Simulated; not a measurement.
Stretching the Si1–O2 bond in SiO (multiplicity 1 held). Energies count from the point at 1.513 Å.


```
level                                       energy at R = 6.053 Å (eV)  cost
------------------------------------------  --------------------------  ----
R-HF/cc-pV(T+d)Z                                                 9.896     -
U-HF/cc-pV(T+d)Z                                                 4.751     -
R-PBE/cc-pV(T+d)Z                                               10.556    ×1
U-PBE/cc-pV(T+d)Z                                                8.398     -
R-r2SCAN/cc-pV(T+d)Z                                            11.503    ×2
U-r2SCAN/cc-pV(T+d)Z                                             8.135     -
R-B3LYP/cc-pV(T+d)Z                                             11.474    ×1
U-B3LYP/cc-pV(T+d)Z                                              8.129     -
R-wB97X-V/cc-pV(T+d)Z                                           11.902    ×2
U-wB97X-V/cc-pV(T+d)Z                                            8.208     -
R-MP2/cc-pV(T+d)Z                                               12.666     -
U-MP2/cc-pV(T+d)Z                                                8.486     -
R-SCS-MP2/cc-pV(T+d)Z                                           12.075     -
U-SCS-MP2/cc-pV(T+d)Z                                            8.294     -
R-CCSDT(Q)/cc-pV(T+d)Z                                          10.852  ×200
CASSCF(10,8)/cc-pV(T+d)Z                                         7.977     -
SC-NEVPT2 on CASSCF(10,8)/cc-pV(T+d)Z                            7.898     -
FIC-NEVPT4(SD) on CASSCF(10,8)/cc-pV(T+d)Z                       7.847     -
FIC-MRCISD on CASSCF(10,8)/cc-pV(T+d)Z                           7.974     -
FIC-MRCISD+Q on CASSCF(10,8)/cc-pV(T+d)Z                         7.917     -
```

The rows run from 4.751 (U-HF/cc-pV(T+d)Z) to 12.666 eV (R-MP2/cc-pV(T+d)Z). The 4 U-functionals in cc-pV(T+d)Z without D3 or D4 span 0.269, from U-B3LYP to U-PBE. R-CCSDT(Q) ends too high, at 10.852 eV against 7.847 to 7.977 eV for the multireference levels: this is a failure of coupled cluster on a closed-shell reference at a broken bond, not the bond's true energy.

Restricted levels (R-, RO-) in cc, def2 and unpolarised 6-31G sets keep to the state of the molecule at rest. U- levels take the lowest unrestricted solution at each point, which mixes spins at long bonds. Active spaces are followed from rest. Curves can end on different states.

Correlated levels freeze the cores.

Doubts at one or more of the structures used: a restricted determinant that unrestricted orbitals would lower (R-HF/cc-pV(T+d)Z, R-PBE/cc-pV(T+d)Z, R-r2SCAN/cc-pV(T+d)Z, R-B3LYP/cc-pV(T+d)Z, R-wB97X-V/cc-pV(T+d)Z, R-MP2/cc-pV(T+d)Z, R-SCS-MP2/cc-pV(T+d)Z, R-CCSDT(Q)/cc-pV(T+d)Z); a spin-contaminated determinant (U-HF/cc-pV(T+d)Z, U-PBE/cc-pV(T+d)Z, U-r2SCAN/cc-pV(T+d)Z, U-B3LYP/cc-pV(T+d)Z, U-wB97X-V/cc-pV(T+d)Z, U-MP2/cc-pV(T+d)Z, U-SCS-MP2/cc-pV(T+d)Z).

The values were computed with an electronic-structure code (Gaussian orbitals).

Costs are rough ratios of core time to R-PBE/cc-pV(T+d)Z (about 0.5 s over the structures, on one shared machine); a dash marks a level with no comparable run of its own.

The program is a first-principles code.
